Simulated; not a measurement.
The first iterations of a band of C₄H₁₀N₂ (16 atoms, charge 0, multiplicity 1).

The calculation used an electronic-structure code, RKS B3LYP/def2-SVP.

- movable images: 5
- climbing image: yes
- spring: 5.0 eV/Å²
- optimiser: quadratic models (default)
- start path: through a guess of the saddle point
- force threshold: 0.03 eV/Å
- iteration limit: 60
- end points: relaxed

Initial state:

```xyz
16
Properties=species:S:1:pos:R:3
C -1.861 -0.538 -0.263
C -0.546 -0.847 -0.271
N 0.065 -1.576 -1.286
C 0.388 -0.421 0.837
C 1.231 0.828 0.474
N 0.493 2.061 0.259
H -2.309 -0.043 0.599
H -2.524 -0.818 -1.088
H -0.449 -1.658 -2.157
H 1.055 -1.409 -1.433
H 1.066 -1.259 1.083
H -0.197 -0.203 1.744
H 1.824 0.616 -0.436
H 1.970 0.997 1.275
H -0.259 1.901 -0.415
H 0.029 2.346 1.123
```

Final state:

```xyz
16
Properties=species:S:1:pos:R:3
C -1.861 -0.572 -0.251
C -0.531 -0.790 -0.311
N 0.118 -1.274 -1.446
C 0.404 -0.396 0.809
C 1.244 0.867 0.490
N 0.497 2.098 0.295
H -2.310 -0.119 0.634
H -2.527 -0.838 -1.076
H -0.483 -1.680 -2.157
H 0.941 -1.843 -1.273
H 1.093 -1.236 1.026
H -0.181 -0.225 1.727
H 1.840 0.676 -0.418
H 1.967 1.020 1.310
H -0.191 1.972 -0.449
H -0.042 2.320 1.134
```

| iteration | highest image above the first end (eV) | largest band force component (eV/Å) |
| --- | --- | --- |
| 1 | 0.681 | 4.815 |
| 2 | 0.120 | 1.439 |
| 3 | 0.042 | 0.708 |

Task: Does the band converge within its limit, and where does its top end?

Result: The run converged. It ended after 9 iterations with the highest image 0.021 eV above the first end. A vibrational analysis at the climbing image gives one clearly imaginary mode, 375i cm⁻¹: a first-order saddle point.

Time of the run: 3.8 min on 2 threads of Intel(R) Xeon(R) Platinum 8488C (Sapphire Rapids), on a shared host, peak memory 0.38 GiB.
